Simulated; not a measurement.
**C2H8Si: molecular dynamics**

Purpose: to follow the molecule's vibrations and see whether its bonds hold. The start is relaxed first. Runs: 250 steps of 1 fs at constant energy, with velocities drawn for 200 K; 40 steps of 2.5 fs at constant energy (fourth-order Milne integrator), with velocities drawn for 1000 K. SMILES of the start: C[SiH2]C.

Method: RKS PBE-D4/6-31G*.

### Step 1. The structure to begin with

Bond lengths: Si1–H2 1.460 Å, Si1–H3 1.460 Å, Si1–C4 1.869 Å, C4–H5 1.110 Å, C4–H6 1.110 Å, C4–H7 1.110 Å, Si1–C8 1.869 Å, C8–H9 1.110 Å, C8–H10 1.110 Å, C8–H11 1.110 Å. Angles (14 of 18 angles, heavy atoms first): C4–Si1–C8 109.5°, H2–Si1–C4 109.5°, H2–Si1–C8 109.5°, H3–Si1–C4 109.5°, H3–Si1–C8 109.5°, Si1–C4–H5 109.5°, Si1–C4–H6 109.5°, Si1–C4–H7 109.5°, Si1–C8–H9 109.5°, Si1–C8–H10 109.5°, Si1–C8–H11 109.5°, H2–Si1–H3 109.5°, H5–C4–H6 109.4°, H5–C4–H7 109.4°.

As a file:

```xyz
11

Si    0.0000    0.0000    0.0000
H     0.0000    0.0000    1.4600
H     1.3768    0.0000   -0.4862
C    -0.8808    1.5259   -0.6227
H    -1.9334    1.2723   -0.8671
H    -0.8624    2.3106    0.1622
H    -0.3704    1.9025   -1.5336
C    -0.8808   -1.5259   -0.6227
H    -1.3804   -2.0377    0.2261
H    -1.6409   -1.2332   -1.3768
H    -0.1449   -2.2146   -1.0879
```

### Step 2. Relaxing the start

input.yaml

```yaml
crystal:
  periodic: [false, false, false]
  atoms:
    - { symbol: Si, position_ang: [0.0, 0.0, 0.0] }
    - { symbol: H, position_ang: [0.0, 0.0, 1.46] }
    - { symbol: H, position_ang: [1.3768, 0.0, -0.4862] }
    - { symbol: C, position_ang: [-0.8808, 1.5259, -0.6227] }
    - { symbol: H, position_ang: [-1.9334, 1.2723, -0.8671] }
    - { symbol: H, position_ang: [-0.8624, 2.3106, 0.1622] }
    - { symbol: H, position_ang: [-0.3704, 1.9025, -1.5336] }
    - { symbol: C, position_ang: [-0.8808, -1.5259, -0.6227] }
    - { symbol: H, position_ang: [-1.3804, -2.0377, 0.2261] }
    - { symbol: H, position_ang: [-1.6409, -1.2332, -1.3768] }
    - { symbol: H, position_ang: [-0.1449, -2.2146, -1.0879] }
basis:
  gaussian: { orbitals: "6-31G*" }
hamiltonian:
  xc: pbe
  dispersion: d4
relax:
  f_tol: 0.02
  max_steps: 40
```

Launch:

```console
dft run input.yaml --threads 1 --pin off --max-ram 2048MiB --backend cpu --events-out ev --progress --plain --runs-dir out
```

Log, shortened:

```text
Warning: RAYON_NUM_THREADS=1 ignored (pool sized by the plan → 1); use --threads N
[...]
Functional definition: PBE
[...]
900 factors; their error is unknown
[...]
mean field -10074.25679126 eV, -370.2221085024 hartree, gradient 3.0e-5 eV, S^2 0.000000; 0 other end points of the search recorded, 0 dependent functions left out
[...]
reference -10074.25681851 eV, -370.2221095037 hartree; 17, 17 occupied and 48, 48 virtual orbitals, 900 factors
relax step   1: F+E_penalty+E_count = -10074.43174805 eV  Δ(F+E_penalty+E_count) = +0.000e0 eV  max|allowed force component| = 8.552e-1 eV/Å  Δτ_max = 0.0000 Å  (25 SCF iters, accepted)
[...]
relax step   4: F+E_penalty+E_count = -10074.59572609 eV  Δ(F+E_penalty+E_count) = -3.050e-2 eV  max|allowed force component| = 5.667e-2 eV/Å  Δτ_max = 0.2000 Å  (24 SCF iters, accepted)
[...]
relax step   7: F+E_penalty+E_count = -10074.61750361 eV  Δ(F+E_penalty+E_count) = -9.673e-3 eV  max|allowed force component| = 1.051e-1 eV/Å  Δτ_max = 0.0978 Å  (25 SCF iters, accepted)
[...]
relax step  10: F+E_penalty+E_count = -10074.61545022 eV  Δ(F+E_penalty+E_count) = +1.823e-2 eV  max|allowed force component| = 4.318e-1 eV/Å  Δτ_max = 0.0529 Å  (24 SCF iters, rejected (line search))
[...]
relax step  11: F+E_penalty+E_count = -10074.63593648 eV  Δ(F+E_penalty+E_count) = -2.257e-3 eV  max|allowed force component| = 4.459e-3 eV/Å  Δτ_max = 0.0264 Å  (24 SCF iters, accepted)
[...]
relax step  12: F+E_penalty+E_count = -10074.63606809 eV  Δ(F+E_penalty+E_count) = -1.316e-4 eV  max|allowed force component| = 1.113e-2 eV/Å  Δτ_max = 0.0330 Å  (24 SCF iters, accepted)
900 factors; their error is unknown
[...]
mean field -10074.46381386 eV, -370.2297164425 hartree, gradient 2.2e-5 eV, S^2 0.000000; 1 other end points of the search recorded, 0 dependent functions left out
[...]
reference -10074.46384100 eV, -370.2297174399 hartree; 17, 17 occupied and 48, 48 virtual orbitals, 900 factors
Total energy: -10074.63609523 eV, -370.2360476660 hartree
Atom 0 at     0.002823     0.002038    -0.032344 Å, force    -0.000918    -0.000675     0.001566 eV/Å
Atom 1 at     0.095117    -0.094883     1.467318 Å, force     0.000333    -0.000197     0.003588 eV/Å
Atom 2 at     1.411638     0.102952    -0.554093 Å, force     0.001515     0.001836    -0.000757 eV/Å
Atom 3 at    -0.962208     1.561085    -0.506580 Å, force     0.002306     0.002390    -0.002954 eV/Å
Atom 4 at    -1.992609     1.522526    -0.113661 Å, force    -0.000790     0.000433    -0.000214 eV/Å
Atom 5 at    -0.479388     2.466335    -0.101509 Å, force    -0.000557    -0.000578    -0.000324 eV/Å
Atom 6 at    -1.021803     1.671229    -1.602971 Å, force    -0.000686    -0.000150     0.001685 eV/Å
Atom 7 at    -0.814226    -1.562705    -0.718310 Å, force    -0.004509    -0.010538    -0.001714 eV/Å
Atom 8 at    -1.843236    -1.672858    -0.334314 Å, force     0.011130     0.000991    -0.004265 eV/Å
Atom 9 at    -0.865554    -1.530618    -1.820374 Å, force    -0.001167    -0.002653     0.008293 eV/Å
Atom 10 at    -0.247754    -2.465202    -0.431861 Å, force    -0.006657     0.009142    -0.004903 eV/Å
Dipole moment:    -0.156041    -0.000263    -0.101783 e Å
```

It took 25 s on 1 thread of Arm Neoverse V1, shared host; peak memory 0.11 GiB.

Step by step:

```csv
step,energy from step 1 (eV),largest force component (eV/Å)
1,0.0000,0.8552
2,-0.1097,0.2515
3,-0.1335,0.2529
4,-0.1640,0.0567
5x,-0.1434,0.8262
6,-0.1761,0.0417
7,-0.1858,0.1051
8,-0.1935,0.2958
9,-0.2019,0.1192
10x,-0.1837,0.4318
11,-0.2042,0.0045
12,-0.2043,0.0111
```

Step 1 is the start. 2 steps were tried and not accepted (marked x).

After: Bond lengths: Si1–H2 1.506 Å, Si1–H3 1.506 Å, Si1–C4 1.894 Å, C4–H5 1.103 Å, C4–H6 1.103 Å, C4–H7 1.104 Å, Si1–C8 1.894 Å, C8–H9 1.104 Å, C8–H10 1.104 Å, C8–H11 1.103 Å. Angles (14 of 18 angles, heavy atoms first): C4–Si1–C8 111.7°, H2–Si1–C4 109.5°, H2–Si1–C8 109.5°, H3–Si1–C4 109.6°, H3–Si1–C8 109.5°, Si1–C4–H5 111.0°, Si1–C4–H6 111.1°, Si1–C4–H7 111.0°, Si1–C8–H9 111.0°, Si1–C8–H10 111.0°, Si1–C8–H11 111.1°, H2–Si1–H3 107.0°, H5–C4–H6 107.9°, H5–C4–H7 107.9°.

### Step 3. Run 1

250 steps of 1 fs at constant energy, with velocities drawn for 200 K, from the relaxed start.

input.yaml

```yaml
crystal:
  periodic: [false, false, false]
  atoms:
    - { symbol: Si, position_ang: [0.002823, 0.002038, -0.032344] }
    - { symbol: H, position_ang: [0.095117, -0.094883, 1.467318] }
    - { symbol: H, position_ang: [1.411638, 0.102952, -0.554093] }
    - { symbol: C, position_ang: [-0.962208, 1.561085, -0.50658] }
    - { symbol: H, position_ang: [-1.992609, 1.522526, -0.113661] }
    - { symbol: H, position_ang: [-0.479388, 2.466335, -0.101509] }
    - { symbol: H, position_ang: [-1.021803, 1.671229, -1.602971] }
    - { symbol: C, position_ang: [-0.814226, -1.562705, -0.71831] }
    - { symbol: H, position_ang: [-1.843236, -1.672858, -0.334314] }
    - { symbol: H, position_ang: [-0.865554, -1.530618, -1.820374] }
    - { symbol: H, position_ang: [-0.247754, -2.465202, -0.431861] }
basis:
  gaussian: { orbitals: "6-31G*" }
hamiltonian:
  xc: pbe
  dispersion: d4
md:
  timestep: 1.0
  n_steps: 250
  ensemble: nve
  temperature: 200.0
  initial_velocities: maxwell_boltzmann
  seed: 105135
```

Launch:

```console
dft run input.yaml --threads 1 --pin off --max-ram 2048MiB --backend cpu --events-out ev --progress --plain --runs-dir out
```

Log, shortened:

```text
Warning: RAYON_NUM_THREADS=1 ignored (pool sized by the plan → 1); use --threads N
[...]
[... 1 set-up line as earlier in the session ...]
[...]
900 factors; their error is unknown
[...]
mean field -10074.46381099 eV, -370.2297163371 hartree, gradient 3.1e-5 eV, S^2 0.000000; 0 other end points of the search recorded, 0 dependent functions left out
[...]
reference -10074.46383806 eV, -370.2297173318 hartree; 17, 17 occupied and 48, 48 virtual orbitals, 900 factors
md step     0: t =     0.00 fs  T =   200.0 K  F+E_penalty+E_count = -10074.63606521 eV  E_kin = 0.232668 eV  conserved = -10074.40339721 eV  (25 SCF iters)
[...]
md step    18: t =    18.00 fs  T =   139.3 K  F+E_penalty+E_count = -10074.56354924 eV  E_kin = 0.162103 eV  conserved = -10074.40144643 eV  (25 SCF iters, 3 dispersion substeps)
[...]
md step    36: t =    36.00 fs  T =    89.2 K  F+E_penalty+E_count = -10074.50433751 eV  E_kin = 0.103720 eV  conserved = -10074.40061792 eV  (27 SCF iters, 3 dispersion substeps)
[...]
md step    54: t =    54.00 fs  T =   103.3 K  F+E_penalty+E_count = -10074.52246945 eV  E_kin = 0.120193 eV  conserved = -10074.40227614 eV  (27 SCF iters, 3 dispersion substeps)
[...]
md step    70: t =    70.00 fs  T =    72.7 K  F+E_penalty+E_count = -10074.48590919 eV  E_kin = 0.084593 eV  conserved = -10074.40131654 eV  (27 SCF iters, 3 dispersion substeps)
md step    71: t =    71.00 fs  T =    83.0 K  F+E_penalty+E_count = -10074.49831876 eV  E_kin = 0.096610 eV  conserved = -10074.40170833 eV  (26 SCF iters, 3 dispersion substeps)
```

### Step 4. The log goes on: dynamics from the start

The log, continued, shortened:

```text
md step    72: t =    72.00 fs  T =    90.2 K  F+E_penalty+E_count = -10074.50630865 eV  E_kin = 0.104885 eV  conserved = -10074.40142383 eV  (27 SCF iters, 3 dispersion substeps)
[...]
md step    94: t =    94.00 fs  T =   131.9 K  F+E_penalty+E_count = -10074.55510355 eV  E_kin = 0.153455 eV  conserved = -10074.40164900 eV  (27 SCF iters, 3 dispersion substeps)
[...]
md step   116: t =   116.00 fs  T =   138.9 K  F+E_penalty+E_count = -10074.56343419 eV  E_kin = 0.161595 eV  conserved = -10074.40183929 eV  (27 SCF iters, 3 dispersion substeps)
[...]
md step   138: t =   138.00 fs  T =   116.6 K  F+E_penalty+E_count = -10074.53759344 eV  E_kin = 0.135641 eV  conserved = -10074.40195194 eV  (27 SCF iters, 3 dispersion substeps)
[...]
md step   160: t =   160.00 fs  T =   106.1 K  F+E_penalty+E_count = -10074.52593307 eV  E_kin = 0.123436 eV  conserved = -10074.40249676 eV  (27 SCF iters, 3 dispersion substeps)
md step   161: t =   161.00 fs  T =    99.8 K  F+E_penalty+E_count = -10074.51874858 eV  E_kin = 0.116064 eV  conserved = -10074.40268462 eV  (26 SCF iters, 3 dispersion substeps)
md step   162: t =   162.00 fs  T =    78.9 K  F+E_penalty+E_count = -10074.49296242 eV  E_kin = 0.091839 eV  conserved = -10074.40112327 eV  (27 SCF iters, 3 dispersion substeps)
```

### Step 5. The output, continued: dynamics from the start

The log, continued, shortened:

```text
md step   163: t =   163.00 fs  T =    62.0 K  F+E_penalty+E_count = -10074.47174590 eV  E_kin = 0.072100 eV  conserved = -10074.39964567 eV  (27 SCF iters, 3 dispersion substeps)
[...]
md step   181: t =   181.00 fs  T =    70.2 K  F+E_penalty+E_count = -10074.48302862 eV  E_kin = 0.081686 eV  conserved = -10074.40134286 eV  (26 SCF iters, 3 dispersion substeps)
[...]
md step   199: t =   199.00 fs  T =    78.0 K  F+E_penalty+E_count = -10074.49278701 eV  E_kin = 0.090721 eV  conserved = -10074.40206647 eV  (27 SCF iters, 3 dispersion substeps)
[...]
md step   217: t =   217.00 fs  T =    82.6 K  F+E_penalty+E_count = -10074.49615580 eV  E_kin = 0.096034 eV  conserved = -10074.40012163 eV  (27 SCF iters, 3 dispersion substeps)
[...]
Atom 1 at     0.101754    -0.168092     1.461347 Å, force    -0.022509     0.183541    -0.034078 eV/Å
Atom 2 at     1.381845     0.058225    -0.570192 Å, force     0.220426     0.115029    -0.039766 eV/Å
Atom 3 at    -0.956343     1.602606    -0.498612 Å, force    -0.055019    -0.963402     0.342813 eV/Å
Atom 4 at    -1.740109     1.764201     0.250983 Å, force    -0.230314     0.140524     0.050248 eV/Å
Atom 5 at    -0.281441     2.450244    -0.478639 Å, force     0.334052     0.506887    -0.041290 eV/Å
Atom 6 at    -1.425883     1.522325    -1.486875 Å, force    -0.019261     0.037528    -0.163314 eV/Å
Atom 7 at    -0.789457    -1.596782    -0.727916 Å, force    -0.961415     0.911604     0.829913 eV/Å
Atom 8 at    -1.840972    -1.680499    -0.359356 Å, force     0.374305    -0.096715    -0.063376 eV/Å
Atom 9 at    -0.854939    -1.515821    -1.800476 Å, force     0.063041    -0.114967    -0.917203 eV/Å
Atom 10 at    -0.248831    -2.493200    -0.443112 Å, force     0.322301    -0.400649     0.111024 eV/Å
Dipole moment:    -0.168599     0.038382    -0.094980 e Å
```

It took 8.1 min on 1 thread of Arm Neoverse V1, shared host; peak memory 0.1 GiB.

### Step 6. The trajectory

The trajectory, every 18 steps (energies from step 0):

```csv
time (fs),T (K),potential energy change (meV/atom),total energy change (meV/atom)
0.0,200,0.0,0.00
18.0,139,6.6,0.18
36.0,89,12.0,0.25
54.0,103,10.3,0.10
72.0,90,11.8,0.18
90.0,99,10.8,0.17
108.0,80,12.9,0.22
126.0,73,13.6,0.26
144.0,97,11.0,0.09
162.0,79,13.0,0.21
180.0,55,15.6,0.31
198.0,92,11.5,0.07
216.0,95,11.3,0.18
234.0,108,10.0,0.26
250.0,127,7.9,0.23
```

time (fs), T (K) and a bar:
```
      0.0        200 ##############################
     11.0        110 ##########
     22.0        140 #################
     33.0         79 ####
     43.0         81 ####
     54.0        103 #########
     65.0         75 ###
     76.0        135 ################
     87.0         66 #
     98.0        115 ###########
    109.0         80 ####
    120.0         95 #######
    130.0        111 ###########
    141.0         86 #####
    152.0        110 ##########
    163.0         62 
    174.0         96 #######
    185.0         70 ##
    196.0         88 ######
    207.0         98 ########
    217.0         83 ####
    228.0        117 ############
    239.0         92 #######
    250.0        127 ##############
```

Maxima of the velocity power spectrum (cm⁻¹, relative height; resolution about 270 cm⁻¹): 170 (81), 870 (100), 1300 (23), 3070 (36).

### Step 7. Positions and forces

Positions (Å) and forces (eV/Å):

```xyz
11
time_fs=31.0 T=49 dE=0.1784
Si    0.026    0.010    0.032   -0.400   -0.675   -1.118
H     0.090   -0.184    1.519   -0.092    0.231    0.051
H     1.438    0.141   -0.466    0.066   -0.066    0.040
C    -0.966    1.490   -0.585    0.216    0.748    1.048
H    -1.895    1.575   -0.019   -0.508   -0.101    0.204
H    -0.445    2.431   -0.368    0.233    0.233    0.037
H    -1.236    1.536   -1.634    0.079   -0.437   -0.634
C    -0.853   -1.512   -0.766    1.181    0.428   -0.241
H    -1.663   -1.848   -0.146   -0.818   -0.275    0.464
H    -1.224   -1.276   -1.776   -0.110    0.167    0.050
H    -0.159   -2.351   -0.895    0.153   -0.253    0.099
11
time_fs=62.0 T=84 dE=0.1374
Si    0.002   -0.001    0.021   -0.114   -0.182   -0.574
H     0.032   -0.168    1.514   -0.008    0.229    0.034
H     1.419    0.058   -0.470    0.105    0.070    0.066
C    -0.946    1.522   -0.581    0.124    0.715    0.841
H    -1.891    1.611   -0.031   -0.294   -0.074    0.188
H    -0.405    2.463   -0.358    0.034   -0.126   -0.078
H    -1.220    1.547   -1.636    0.183   -0.290   -0.455
C    -0.821   -1.519   -0.749    0.467    0.275   -0.642
H    -1.542   -1.970   -0.097   -0.730   -0.424    0.741
H    -1.371   -1.228   -1.669    0.328   -0.164    0.072
H    -0.061   -2.286   -0.975   -0.093   -0.029   -0.193
11
time_fs=94.0 T=132 dE=0.0810
Si   -0.032    0.002   -0.036    0.016   -0.121    0.227
H    -0.003   -0.098    1.470    0.101    0.000   -0.049
H     1.376    0.108   -0.533    0.155    0.046    0.006
C    -0.926    1.617   -0.509    0.427   -0.203    0.047
H    -1.967    1.639   -0.153   -0.040    0.089   -0.025
H    -0.365    2.489   -0.096   -0.281   -0.320   -0.117
H    -0.906    1.688   -1.608   -0.165    0.184   -0.083
C    -0.787   -1.619   -0.706    0.341    0.514   -1.106
H    -1.568   -1.946   -0.039   -0.656   -0.347    0.424
H    -1.237   -1.449   -1.721    0.178   -0.120    0.515
H    -0.048   -2.439   -0.821   -0.076    0.277    0.162
11
time_fs=125.0 T=64 dE=0.1611
Si   -0.032    0.004   -0.087    0.117    0.050    0.986
H     0.075    0.014    1.419    0.153   -0.303    0.015
H     1.357    0.043   -0.643    0.136    0.126   -0.065
C    -0.930    1.630   -0.447    0.267   -0.162   -0.659
H    -2.028    1.536   -0.313    0.270    0.210    0.070
H    -0.498    2.472    0.157   -0.373   -0.536   -0.401
H    -0.715    1.788   -1.527   -0.323    0.482    0.215
C    -0.793   -1.627   -0.664    0.387   -0.378   -0.976
H    -1.773   -1.824   -0.219   -0.242   -0.046    0.059
H    -0.897   -1.636   -1.791   -0.034   -0.005    0.798
H    -0.113   -2.487   -0.412   -0.358    0.563   -0.042
11
time_fs=156.0 T=124 dE=0.0904
Si    0.028   -0.005   -0.083   -0.472    0.717    0.472
H     0.205   -0.034    1.415   -0.005   -0.199   -0.015
H     1.408    0.131   -0.640    0.116   -0.041   -0.167
C    -0.989    1.580   -0.453    0.308    0.127   -0.340
H    -2.083    1.434   -0.335    0.266   -0.023    0.113
H    -0.663    2.439    0.186   -0.166   -0.445   -0.317
H    -0.814    1.856   -1.518   -0.122    0.086    0.284
C    -0.838   -1.571   -0.673   -0.026   -0.596   -0.327
H    -1.933   -1.525   -0.534    0.062    0.122    0.173
H    -0.691   -1.783   -1.762    0.144    0.058    0.525
H    -0.469   -2.434   -0.069   -0.106    0.195   -0.400
11
time_fs=188.0 T=95 dE=0.1234
Si    0.068    0.003   -0.046   -0.456    0.164   -0.358
H     0.330   -0.059    1.439   -0.199   -0.032   -0.050
H     1.421    0.152   -0.658    0.183   -0.090   -0.156
C    -1.013    1.495   -0.491   -0.102    0.949    0.375
H    -2.042    1.338   -0.121   -0.019   -0.133    0.015
H    -0.679    2.439   -0.003    0.072   -0.277   -0.033
H    -1.108    1.756   -1.562    0.191   -0.394   -0.013
C    -0.888   -1.508   -0.710    0.788   -0.618    0.257
H    -1.972   -1.330   -0.688   -0.054    0.031   -0.119
H    -0.550   -1.789   -1.731   -0.277    0.262    0.150
H    -0.677   -2.402   -0.085   -0.127    0.137   -0.068
11
time_fs=219.0 T=96 dE=0.1223
Si    0.040    0.009   -0.031   -0.002   -0.490   -0.556
H     0.267   -0.197    1.443   -0.182    0.262    0.028
H     1.403    0.149   -0.625    0.224   -0.067   -0.081
C    -0.989    1.502   -0.506   -0.235    0.369    0.693
H    -1.874    1.494    0.138   -0.420   -0.005    0.189
H    -0.489    2.445   -0.275    0.277    0.347   -0.048
H    -1.366    1.550   -1.532    0.197   -0.242   -0.337
C    -0.854   -1.519   -0.728   -0.023    0.348    0.527
H    -1.947   -1.393   -0.626    0.046   -0.048    0.036
H    -0.628   -1.661   -1.782    0.104   -0.111   -0.452
H    -0.554   -2.407   -0.164    0.015   -0.362    0.001
11
time_fs=250.0 T=127 dE=0.0869
Si   -0.011    0.001   -0.034   -0.026   -0.319   -0.075
H     0.102   -0.168    1.461   -0.022    0.183   -0.034
H     1.382    0.058   -0.570    0.220    0.115   -0.040
C    -0.956    1.603   -0.499   -0.055   -0.963    0.343
H    -1.740    1.764    0.251   -0.230    0.141    0.050
H    -0.281    2.450   -0.479    0.334    0.507   -0.041
H    -1.426    1.522   -1.487   -0.019    0.037   -0.163
C    -0.789   -1.597   -0.728   -0.961    0.912    0.830
H    -1.841   -1.681   -0.359    0.374   -0.097   -0.063
H    -0.855   -1.516   -1.800    0.063   -0.115   -0.917
H    -0.249   -2.493   -0.443    0.322   -0.401    0.111
```

Reading of run 1. The temperature starts at 200 K and averages 100 K in the second half, where it ranges from 43 to 141 K; a mean near half the start is what vibrations about a minimum give, since they share energy equally between motion and strain. The total energy strays from its start by at most 0.35 meV/atom, 3.3 % of the mean kinetic energy, fair for a step of 1 fs. No bond forms or breaks.

(Continued in part 2 of 2.)
